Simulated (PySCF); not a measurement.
# A series of derivatives of COc1ccccc1

Parent skeleton `[CH3:1][O:2][c:3]1[cH:4][cH:5][cH:6][cH:7][cH:8]1`; one hydrogen on atom 6 is replaced by X. Hydrogens on one atom are averaged.

Theory: geometry: GFN2-xTB, PBE0/pcSseg-1 with gauge-including orbitals, in PySCF 2.14 (gas phase, equivalent nuclei averaged, one conformer, non-relativistic Hamiltonian).

δ = σ(ref) − σ, references computed at the same level: $^{13}$C, $^{1}$H against TMS; $^{17}$O against H2O.

Parent (X = H): C1 55.6, O2 104.9, C3 166.9, C4/C8 117.9, C5/C7 134.9, C6 125.2, H(C1) 3.92, H(C4)/H(C8) 7.02, H(C5)/H(C7) 7.58 ppm. Effects are Δδ = δ(X) − δ(H), positive for deshielding.

**Question.** Give Δδ (ppm) for X = SSiH3, COOH, ethynyl, OSiH3, F, Cl, isopropenyl, COCH3, SH.

**Answer.** 
```
          X               SMILES    C1     O2    C3  C4/C8  C5/C7     C6  H(C1)  H(C4)/H(C8)  H(C5)/H(C7)
      SSiH3  COc1ccc(S[SiH3])cc1  +0.3   +1.9  +0.1   +1.4   +7.8   +4.1  -0.01        -0.02        +0.31
       COOH   COc1ccc(C(=O)O)cc1  +0.5  +12.2  +4.1   -0.4   +4.5   -0.4  +0.07        +0.05        +0.94
    ethynyl      C#Cc1ccc(OC)cc1  +0.2   +5.7  +0.1   +0.1   +6.1   -6.9  +0.01        -0.03        +0.24
      OSiH3  COc1ccc(O[SiH3])cc1  +0.3   -7.6  -5.9   +0.6  -12.3  +30.3  -0.04        -0.06        -0.57
          F        COc1ccc(F)cc1  +0.5   -4.1  -4.5   +0.8  -13.1  +41.4  -0.03        -0.05        -0.29
         Cl       COc1ccc(Cl)cc1  +0.4   -0.2  -1.8   +1.1   +0.6  +11.0  -0.03        -0.06        -0.06
isopropenyl   C=C(C)c1ccc(OC)cc1  +0.1   +0.2  -0.4   -0.3   -2.6  +15.0  +0.00        -0.04        +0.04
      COCH3   COc1ccc(C(C)=O)cc1  +0.5  +11.7  +3.6   -0.4   +2.2   +7.9  +0.06        +0.04        +0.77
         SH        COc1ccc(S)cc1  +0.0   -3.7  -3.3   +1.0   -3.4   +7.1  -0.08        -0.15        -0.37
```

**Question.** Which position responds most, and to which substituents?

**Answer.** C6: from -6.9 ppm with ethynyl to +41.4 ppm with F.

Experimental scales use liquid or dissolved standards, which lie at an offset from isolated H2O (liquid H2O: subtract about 36 ppm).

Timing: 10 timed runs behind this (PBE0/pcSseg-1 NMR shielding; inputs of 16 to 23 atoms) took 28 to 55 s of wall time each (median 45 s), on one thread of various Arm Neoverse and Intel Xeon processors (where recorded). Some hosts were shared with other jobs.
